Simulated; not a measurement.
Input (RPA@PBE/cc-pVQZ):

Input:
```yaml
crystal:
  periodic: [false, false, false]
  atoms:
    - {symbol: N, position_ang: [-0.00000000, -0.00000000, -1.19434265]}
    - {symbol: N, position_ang: [-0.00000000, -0.00000000, -0.07337328]}
    - {symbol: O, position_ang: [0.00000000, 0.00000000, 1.10925144]}
basis:
  gaussian:
    orbitals: cc-pVQZ
hamiltonian:
  xc: pbe
magnetization: {spin_polarized: false}
correlation: {method: rpa, electrons: outside_noble_gas}
```

End of the output:

```
Functional definition: PBE
integrals: 0.19 GiB planned
1025 factors; integrals over basis functions are off by at most 7.2e-4 eV
mean field: 0.63 GiB planned
mean field evaluation 1: about -5019.4979 eV, gradient 4.3e1 eV
mean field evaluation 2: about -5019.4993 eV, gradient 4.3e1 eV
mean field evaluation 4: about -5018.6733 eV, gradient 4.5e1 eV
mean field evaluation 8: about -5022.5529 eV, gradient 3.0e-1 eV
mean field evaluation 16: about -5022.5528 eV, gradient 1.8e-6 eV
mean field -5022.55281171 eV, -184.5754114216 hartree, gradient 2.8e-6 eV, S^2 0.000000; 0 other end points of the search recorded, 0 dependent functions left out
3 core orbitals not correlated
reference -4999.39395593 eV, -183.7243391694 hartree; 8, 8 occupied and 154, 154 virtual orbitals, 1025 factors
Total energy: -5026.95825375 eV, -184.7373084308 hartree
```
